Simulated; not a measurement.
# BClH2: active-space calculation from a Python script

The task is an active-space calculation, for BClH2.

Program: the Python package of the program. Level of theory: SC-NEVPT2/cc-pVDZ. These are calculated values, not measurements.

### 1 Starting point

Bond lengths: B1–Cl2 1.783 Å, B1–H3 1.223 Å, B1–H4 1.231 Å. Angles: Cl2–B1–H3 124.3°, Cl2–B1–H4 118.1°, H3–B1–H4 117.5°.

The script holds or builds the structure itself.

### 2 The script

cas_bclh2.py reads:

```python
import dft as az

geometry_ang = [
    ("B", [-0.104, -0.0078, -0.0595]),
    ("Cl", [1.4417, -0.3917, 0.7414]),
    ("H", [-1.1714, -0.5398, 0.2112]),
    ("H", [-0.1108, 0.879, -0.9134]),
]
system = az.Crystal.molecule()
for symbol, xyz in geometry_ang:
    system = system.atom(symbol, xyz)

base = (
    system.calculation()
    .basis(gaussian="cc-pVDZ")
    .accuracy("medium")
    .correlation(active_electrons=4, active_orbitals=4)
)
for method in ["sc_nevpt2"]:
    r = (base if method is None else base.correlation(method)).run(threads=1).report
    space = r["configurations"]
    state = space["states"][0]
    print(method or "casscf", f"total {r['free_energy_ev'] / 27.211386246:.6f} Ha, active-space state {state['energy']['hartree']:.6f} Ha, mean field {r['reference_energy_ev'] / 27.211386246:.6f} Ha")
    print("  determinants", state["n_determinants"], " natural occupations", [round(n, 3) for n in space["natural_occupations"]])
```

### 3 What the engine is handed

The engine receives this input:

```yaml
crystal:
  periodic: [false, false, false]
  atoms:
    - { symbol: B, position_ang: [-0.104, -0.0078, -0.0595] }
    - { symbol: Cl, position_ang: [1.4417, -0.3917, 0.7414] }
    - { symbol: H, position_ang: [-1.1714, -0.5398, 0.2112] }
    - { symbol: H, position_ang: [-0.1108, 0.879, -0.9134] }
accuracy: medium
basis:
  gaussian:
    orbitals: cc-pVDZ
correlation:
  method: sc_nevpt2
  active_space:
    window:
      electrons: 4
      orbitals: 4
```

### 4 The run

Run with:

```bash
$ python cas_bclh2.py
```

Standard output:

```text
RunWarning: the results are in doubt because another end's mean lies 0.063 eV lower, and its corrected mean 0.010 eV higher
sc_nevpt2 total -485.591751 Ha, active-space state -485.401482 Ha, mean field -485.372083 Ha
  determinants 36  natural occupations [1.984, 1.979, 0.02, 0.017]
```

(Warnings from the package without file and line.)

It took 1.5 s on 1 thread of Arm Neoverse V1, shared host; peak memory 0.14 GiB.

### 5 Size and end state of the run

The report of the run holds:

```csv
item,value
SCF cycles in all,10
orbitals,42
total energy (eV),-13213.62470
```

### 6 Outcome

```
           quantity                      value
       total energy             -13213.6247 eV
natural occupations  1.984, 1.979, 0.02, 0.017
```

The natural occupations stay near whole numbers, so one determinant describes the state well. The geometry is a force-field or estimated start, not a minimum of this method, and the basis set is short of its limit. The active space starts as a window about the frontier orbitals and is then optimised, not chosen by chemistry. A lower CASSCF solution was found and passed over, so the printed active-space state isn't the lowest.
